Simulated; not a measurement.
Volume per atom (Å³/atom) of a set of elemental solids other than molecular ones (20 solids), computed with PBE (plane waves, PAW) and with r²SCAN+rVV10 (PAW). The set holds measured phases with no doubt noted on the run or the magnetic state but for the caveats below. 1 more of the class have both values but aren't in it, for one of these reasons: built or high-temperature cells, doubts on the run or the magnetic state, unlike cells, values of zero, layered or molecular crystals. Cubic solids are told by other quantities and aren't counted here. Solids without a value at one level (not run, failed, or a magnetic order lost), or held back for tests, aren't counted.

All rows, in order of the shift (worked out from unrounded values):

| solid | PBE | r²SCAN+rVV10 | shift (%) |
|---|---|---|---|
| hcp Tl | 31.43 | 29.07 | -7.5 |
| hcp Cd | 22.89 | 21.33 | -6.9 |
| hcp Zn | 15.24 | 14.21 | -6.8 |
| α-phase Ga | 20.29 | 18.93 | -6.7 |
| body-centred tetragonal In | 27.47 | 25.67 | -6.6 |
| white tin (β-Sn) | 28.41 | 27.13 | -4.5 |
| hcp Co | 10.86 | 10.53 | -3.0 |
| double-hcp La | 37.13 | 36.03 | -3.0 |
| hcp Ru | 13.77 | 13.39 | -2.7 |
| hcp Os | 14.28 | 13.91 | -2.5 |
| hcp Re | 14.95 | 14.59 | -2.4 |
| hcp Tc | 14.44 | 14.10 | -2.3 |
| hcp Lu | 29.10 | 28.48 | -2.1 |
| hcp Mg | 22.95 | 22.46 | -2.1 |
| hcp Hf | 22.53 | 22.09 | -2.0 |
| hcp Ti | 17.39 | 17.17 | -1.3 |
| hcp Zr | 23.39 | 23.27 | -0.5 |
| hcp Be | 7.91 | 7.90 | -0.1 |
| hcp Sc | 24.65 | 24.69 | +0.2 |
| hcp Y | 32.88 | 33.04 | +0.5 |

The shift from PBE to r²SCAN+rVV10 has a median of -2.5 %, and eight in ten lie between -6.8 % and -0.1 %; r²SCAN+rVV10 is the larger in 2 and the smaller in 18 of 20.

The program's runs of these crystals have no spin polarisation, but for hcp Co. Meta-GGAs and exact exchange favour moments, which can bear on hcp Sc, hcp Co, hcp Ti, hcp Y.

Density-functional runs with spin start from parallel moments for hcp Co.

Spin–orbit coupling is left out, also for the solids with elements from indium on (body-centred tetragonal In, hcp Os, white tin (β-Sn), double-hcp La, hcp Tl, hcp Re, hcp Hf, hcp Lu); its size isn't shown.

Caveats: the cell is over a tenth larger than the published one: the level's own overestimate first of all, though another phase or state, or a fault of the published cell, is possible (PBE: hcp Tl). The program's density-functional and Hartree–Fock values are scalar-relativistic unless marked +SOC, with PAW data made under PBE.
